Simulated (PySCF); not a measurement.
Gas-phase reaction: 2 (CH₃)₃Si + C₆H₆ + C₂Cl₄ = 2 (CH₃)₂SiCl₂ + 2 C₅H₆ (cyclopentadiene)

Computed with PySCF (xtb for GFN2) and rigid-rotor harmonic-oscillator thermochemistry at 1 bar. † marks an energy on the PBE0/def2-TZVP geometry and frequencies; other levels use their own. Open shells (unrestricted): (CH₃)₃Si (multiplicity 2); the rest are closed-shell singlets. GFN2 has no spin-polarisation term. (CH₃)₃Si: computed as isolated molecules; such fragments, hydroxides, amides, oligomers or adducts are transient or little studied in the gas. The harmonic model lacks anharmonicity and excited electronic states, which grow with temperature; levels with a mode under 35 cm⁻¹ are left out. Internal rotation in (CH₃)₃Si, (CH₃)₂SiCl₂ is treated as a harmonic vibration of one conformer, which makes the entropy rough. Soft modes under 120 cm⁻¹ make the harmonic entropy rough for C₂Cl₄. Warning, point group unlike the PBE0 one: C₅H₆ (cyclopentadiene) (GFN2-xTB).

| level | ΔE electronic, kJ | ΔH°(298 K), kJ | ΔS°(298 K), J/K | ΔG°(800 K), kJ |
|---|---|---|---|---|
| GFN2-xTB | -723 | -718 | -2 | -714 |
| HF/def2-TZVP† | -760 | -750 | -18 | -733 |
| PBE/def2-SVP | -706 | -697 | -19 | -679 |
| r2SCAN/def2-TZVP† | -732 | -722 | -18 | -705 |
| ωB97M-V/def2-TZVP† | -797 | -788 | -18 | -770 |
ΔH° is lowest at ωB97M-V/def2-TZVP† and highest at PBE/def2-SVP. No reference value is set beside these.
